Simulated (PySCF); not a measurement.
Screening by computed properties: pick the candidate that meets the target.

Species are written as SMILES; each is one conformer at its optimised geometry, gas phase, non-relativistic unless stated; the electronic structure was computed with PySCF and density fitting.

The conformers computed, where there is a choice (atom-mapped SMILES and torsion angles):
- `[F:1][CH2:2][c:3]1[cH:4][cH:5][cH:6][cH:7][cH:8]1`: F1–C2–C3–C4 180°
- `[CH3:1][CH:2]([CH3:3])[C@H:4]1[CH2:5][O:6][B:7]([OH:8])[O:9]1`: C1–C2–C4–C5 61°, H–O8–B7–O6 2°
- `[CH3:1][O:2][C@H:3]1[CH2:4][C@H:5]([B:6]([OH:7])[OH:8])[CH2:9]1`: C1–O2–C3–C4 -179°, C4–C5–B6–O7 -115°, H–O7–B6–C5 180°, H–O8–B6–C5 -1°

The conformers of `C=COB(O)OC(C)C` aren't listed.

Question: Wanted: HOMO energy above -8.3 eV (CAM-B3LYP/def2-SVPD) and lowest singlet excitation below 6.8 eV (TDDFT CAM-B3LYP/def2-SVPD), at PBE0-D3(BJ)/def2-SVP geometries. Which candidate meets both?
A. `FCc1ccccc1`
B. `O1B(O)O[C@@H](C(C)C)C1`
C. `C=COB(O)OC(C)C`
D. `CO[C@H]1C[C@H](B(O)O)C1`

Answer: C. Computed values:
| species | HOMO energy | lowest singlet excitation |
| --- | --- | --- |
| O1B(O)O[C@@H](C(C)C)C1 | -9.48 eV | 7.34 eV |
| CO[C@H]1C[C@H](B(O)O)C1 | -8.68 eV | 7.10 eV |
| FCc1ccccc1 | -8.43 eV | 5.42 eV |
| C=COB(O)OC(C)C | -8.27 eV | 6.44 eV |

Run times: 4 timed runs behind this (TDDFT CAM-B3LYP/def2-SVPD; inputs of 15 to 20 atoms) took 2.1 to 18 min of wall time each, on one thread of Intel Xeon at 2.5 GHz or Intel Xeon at 2.7 GHz (where recorded). Some hosts were shared with other jobs.
